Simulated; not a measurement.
This script drives the program through its Python package.

Script `opt.py`:
```python
"""Relax the C3H4F molecule."""

import argparse
import warnings

import dft as az
import numpy as np

parser = argparse.ArgumentParser(description="Relax the C3H4F molecule.")
parser.add_argument("--basis", default="6-31G*", help="basis")
parser.add_argument("--functional", required=True, help="exchange-correlation functional")
args = parser.parse_args()


def main() -> None:
    warnings.simplefilter("ignore", az.DeckWarning)

    system = (
        az.Crystal.molecule()
        .atom("C", (-0.0963, 1.1726, -0.9737))
        .atom("C", (-0.3751, 0.0278, -0.5013))
        .atom("C", (0.2543, -0.5445, 0.6931))
        .atom("F", (-0.3877, -1.5608, 1.1941))
        .atom("H", (0.0367, 2.1827, -1.4033))
        .atom("H", (-1.0715, -0.6037, -1.0178))
        .atom("H", (0.4211, 0.1998, 1.506))
        .atom("H", (1.3107, -0.931, 0.4472))
    )

    calc = (
        system.calculation()
        .basis(gaussian=args.basis)
        .functional(args.functional)
        .spin("collinear", total=1)
    )
    symbols = [site.symbol for site in system.cartesian_sites]
    start = np.array([site.position_ang for site in system.cartesian_sites], dtype=float)
    def progress(event):
        if event["event"] == "relax_step":
            row = event["data"]
            print(f"step {row['step']:3d}  E = {row['lagrangian_ev']:.6f} eV  max force {row['allowed_force_max_ev_ang']:.4f} eV/A")


    summary = calc.relax(force_tolerance=0.005).session().plan().execute(on_event=progress).report
    end = np.array(summary["positions_ang"])

    print(f"E = {summary['free_energy_ev']:.6f} eV = {summary['free_energy_ev'] / 27.211386246:.7f} Ha")
    print("converged:", summary["converged"], " doubts:", summary["published_state_doubts"] or "none")

    print("final positions (A) and the move of each atom")
    for symbol, xyz, old in zip(symbols, end, start):
        print(f"{symbol:2s} {xyz[0]:10.5f} {xyz[1]:10.5f} {xyz[2]:10.5f}   {np.linalg.norm(xyz - old):7.4f}")


if __name__ == "__main__":
    main()
```

It is started by `python opt.py --functional b3lyp`. How long does it take on 1 thread of Arm Neoverse V1, on a shared host, and how much memory does it need?

It took about 49 s, with a peak of 0.23 GiB, for 1 run of the engine.

`python opt.py --functional b3lyp` gives:
```text
step   1  E = -5889.122202 eV  max force 4.2685 eV/A
step   2  E = -5889.438844 eV  max force 1.8174 eV/A
step   3  E = -5889.499197 eV  max force 0.4579 eV/A
step   4  E = -5889.589239 eV  max force 0.6002 eV/A
step   5  E = -5889.627031 eV  max force 0.6219 eV/A
step   6  E = -5889.691544 eV  max force 0.9050 eV/A
step   7  E = -5889.704505 eV  max force 0.2809 eV/A
step   8  E = -5889.716971 eV  max force 0.1637 eV/A
step   9  E = -5889.718688 eV  max force 0.0846 eV/A
step  10  E = -5889.719522 eV  max force 0.0302 eV/A
step  11  E = -5889.719585 eV  max force 0.0150 eV/A
step  12  E = -5889.719597 eV  max force 0.0055 eV/A
step  13  E = -5889.719603 eV  max force 0.0116 eV/A
step  14  E = -5889.719595 eV  max force 0.0349 eV/A
step  15  E = -5889.719606 eV  max force 0.0024 eV/A
E = -5889.719770 eV = -216.4432094 Ha
converged: True  doubts: none
final positions (A) and the move of each atom
C    -0.11342    1.38344   -0.74840    0.3090
C    -0.21132    0.09801   -0.50389    0.1782
C     0.32673   -0.58031    0.72734    0.0878
F    -0.66803   -1.36590    1.30640    0.3594
H    -0.38345    2.07086   -1.53983    0.4557
H    -0.69333   -0.57302   -1.22615    0.4329
H     0.67314    0.15461    1.46120    0.2599
H     1.16188   -1.24479    0.46763    0.3479
```

What to keep in mind:
- These settings explore the input space; basis and method may be short of convergence.
- The end point is the stationary point reached from this start; no frequency run checks that it is a minimum, and the basis set is modest.
- The species is open-shell (spin multiplicity 2).

(A comment or docstring line of the script was reworded after the run, the code is as it ran; lines on the test bed's own set-up are left out of the output.)
